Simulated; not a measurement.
System: ZnGeN₂ (Pna2₁, No. 33). Method: LDA (PAW).

Numerical settings: plane-wave cutoff 520 eV, 6×6×8 k mesh (along the axes of the cell as run), Fermi–Dirac smearing 0.01 eV, scalar-relativistic PAW data made under PBE.

Cell (relaxed at this level):

```yaml
crystal:
  lattice:
    - [5.39477, 0.00000, 0.00000]
    - [0.00000, 6.34034, 0.00000]
    - [0.00000, 0.00000, 5.13919]
  atoms:
    - { symbol: Ge, position: [0.57779, 0.37460, 0.99996] }
    - { symbol: Ge, position: [0.42221, 0.62540, 0.49996] }
    - { symbol: Ge, position: [0.92221, 0.87460, 0.49996] }
    - { symbol: Ge, position: [0.07779, 0.12540, 0.99996] }
    - { symbol: Zn, position: [0.58390, 0.87528, 0.99990] }
    - { symbol: Zn, position: [0.41610, 0.12472, 0.49990] }
    - { symbol: Zn, position: [0.91610, 0.37528, 0.49990] }
    - { symbol: Zn, position: [0.08390, 0.62472, 0.99990] }
    - { symbol: N, position: [0.59609, 0.86151, 0.38991] }
    - { symbol: N, position: [0.40391, 0.13849, 0.88991] }
    - { symbol: N, position: [0.90391, 0.36151, 0.88991] }
    - { symbol: N, position: [0.09609, 0.63849, 0.38991] }
    - { symbol: N, position: [0.56795, 0.38820, 0.36023] }
    - { symbol: N, position: [0.43205, 0.61180, 0.86023] }
    - { symbol: N, position: [0.93205, 0.88820, 0.86023] }
    - { symbol: N, position: [0.06795, 0.11180, 0.36023] }
```

### Question
Predict the band gap.

### Answer

- band gap: 2.06 eV (on the SCF k mesh)

Spin–orbit coupling is not included.

Computed values are for the static lattice.

It cost very roughly 19 core-minutes of CPU time.
